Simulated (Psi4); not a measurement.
# PBE/3-21G run of H2O2 (hydrogen peroxide)

What is the energy change on altering one bond length of H2O2 (hydrogen peroxide) at PBE/3-21G? 

The results are computed with Psi4 1.11.

### 1 Starting point

H2O2 has 4 atoms, charge 0, and is taken as a singlet. SMILES: `OO`. The shape is that of a PBE0-D4/def2-TZVP optimisation.

Bond lengths: O1–O2 1.426 Å, O1–H3 0.965 Å, O2–H4 0.965 Å. Angles: O1–O2–H4 101.1°, O2–O1–H3 101.1°.

### 2 A single-point energy at PBE/3-21G

h2o2.inp reads:

```
memory 1600 MB

molecule geom {
  O     -0.91991868    -1.09811985     0.05782562
  O      0.09127377     1.37647651     0.39098434
  H      0.35224495    -2.11082408     0.88325799
  H      0.47639996     1.83265640    -1.33206795
  units au
  symmetry c1
}

set {
  reference rks
  puream true
  scf_type pk
  dft_radial_points 99
  dft_spherical_points 590
}

energy("pbe/3-21G")
```

Started as:

```console
$ psi4 -n 1 h2o2.inp h2o2.out
```

h2o2.out, shortened:

```text
[...]
  Running in c1 symmetry.
[...]
  Nuclear repulsion =   37.283118750301384
[...]
  Multiplicity = 1
[...]
  Nalpha       = 9
  Nbeta        = 9
[...]
    Number of basis functions: 22
[...]
   @RKS iter   1:  -150.46717642667559   -2.19907e-01   1.96051e-02 DIIS/ADIIS
[...]
   @RKS iter   7:  -150.53170901749502   -4.49290e-10   5.13829e-07 DIIS
[...]
    Orbital Energies [Eh]
    ---------------------
    Doubly Occupied:
       1A    -18.686711     2A    -18.686225     3A     -1.025949
       4A     -0.798286     5A     -0.471996     6A     -0.392339
       7A     -0.322480     8A     -0.218599     9A     -0.175636
[...]
  @RKS Final Energy:  -150.53170901749502
   => Energetics <=
    Nuclear Repulsion Energy =             37.2831187503013837
    One-Electron Energy =                -281.4424542046936040
    Two-Electron Energy =                 111.3290173197570141
    DFT Exchange-Correlation Energy =     -17.7013908828598261
    Empirical Dispersion Energy =           0.0000000000000000
    VV10 Nonlocal Energy =                  0.0000000000000000
    Total Energy =                       -150.5317090174950181
[...]
 Multipole Moments:
 ------------------------------------------------------------------------------------
     Multipole            Electronic (a.u.)      Nuclear  (a.u.)        Total (a.u.)
 ------------------------------------------------------------------------------------
 L = 1.  Multiply by 2.5417464519 to convert [e a0] to [Debye]
 Dipole X            :         -0.0916204            0.7731780            0.6815576
 Dipole Y            :          0.0308021           -0.2596362           -0.2288341
 Dipole Z            :          0.0496502           -0.4187680           -0.3691178
 Magnitude           :                                                    0.8081669
[...]
```

Run time: 2.5 s. Hardware: 1 thread of Intel Xeon 6975P-C (Granite Rapids), shared host; peak memory 0.34 GiB.

### 3 The distorted shape, same level

input.inp reads:

```
memory 1600 MB

molecule geom {
  0 1
  O     -1.11249311    -1.32622302     0.91940278
  O     -0.10130066     1.14837334     1.25256150
  H      0.15967052    -2.33892725     1.74483515
  H      0.47639996     1.83265640    -1.33206795
  units bohr
  symmetry c1
}

set {
  basis 3-21G
  puream true
  scf_type pk
  dft_radial_points 99
  dft_spherical_points 590
}

energy("pbe")
print_variables()
```

Started as:

```console
$ psi4 input.inp input.out -n 1
```

input.out, shortened:

```text
[...]
  Running in c1 symmetry.
[...]
  Nuclear repulsion =   35.435323826270832
[...]
  Multiplicity = 1
[...]
  Nalpha       = 9
  Nbeta        = 9
[...]
    Number of basis functions: 22
[...]
   @RKS iter   1:  -150.39471913213183   -3.43142e-01   2.02186e-02 ADIIS/DIIS
[...]
   @RKS iter   9:  -150.48172476327983   -3.61152e-09   2.29044e-07 DIIS
[...]
    Orbital Energies [Eh]
    ---------------------
    Doubly Occupied:
       1A    -18.722131     2A    -18.702138     3A     -1.017039
       4A     -0.757549     5A     -0.445515     6A     -0.382546
       7A     -0.332272     8A     -0.223336     9A     -0.182559
[...]
  @RKS Final Energy:  -150.48172476327983
   => Energetics <=
    Nuclear Repulsion Energy =             35.4353238262708317
    One-Electron Energy =                -277.7819641287799186
    Two-Electron Energy =                 109.4055540987975093
    DFT Exchange-Correlation Energy =     -17.5406385595682686
    Empirical Dispersion Energy =           0.0000000000000000
    VV10 Nonlocal Energy =                  0.0000000000000000
    Total Energy =                       -150.4817247632798285
[...]
 Multipole Moments:
 ------------------------------------------------------------------------------------
     Multipole            Electronic (a.u.)      Nuclear  (a.u.)        Total (a.u.)
 ------------------------------------------------------------------------------------
 L = 1.  Multiply by 2.5417464519 to convert [e a0] to [Debye]
 Dipole X            :         -0.2527063            0.8630200            0.6103137
 Dipole Y            :         -0.2067694           -0.1532188           -0.3599883
 Dipole Z            :          0.6515796           -0.8207209           -0.1691414
 Magnitude           :                                                    0.7284801
[...]
```

Wall time 2.8 s (1 thread of Intel Xeon 6975P-C (Granite Rapids), shared host); peak memory 0.34 GiB.

### 4 Outcome

At PBE/3-21G:

```
                                                         quantity          value
                                        first shape: total energy  -150.53171 Eh
                                       first shape: dipole moment         2.05 D
                                         first shape: HOMO energy       -4.78 eV
                                         first shape: LUMO energy        0.55 eV
                                       first shape: HOMO–LUMO gap        5.33 eV
                                    distorted shape: total energy  -150.48172 Eh
                                   distorted shape: dipole moment         1.85 D
                                     distorted shape: HOMO energy       -4.97 eV
                                     distorted shape: LUMO energy       -2.12 eV
                                   distorted shape: HOMO–LUMO gap        2.84 eV
energy change with the O2–H4 bond stretched from 0.965 to 1.447 Å       1.360 eV
```

In words: One bond (distorted shape) is far stretched, which a spin-restricted single reference describes badly; a broken-symmetry solution may lie lower. With the O2–H4 bond stretched from 0.965 to 1.447 Å the energy rises by 1.36 eV (31 kcal/mol). The first shape isn't relaxed at this level, so the change isn't measured from a minimum. A restricted reference can't describe the breaking bond well at this length.
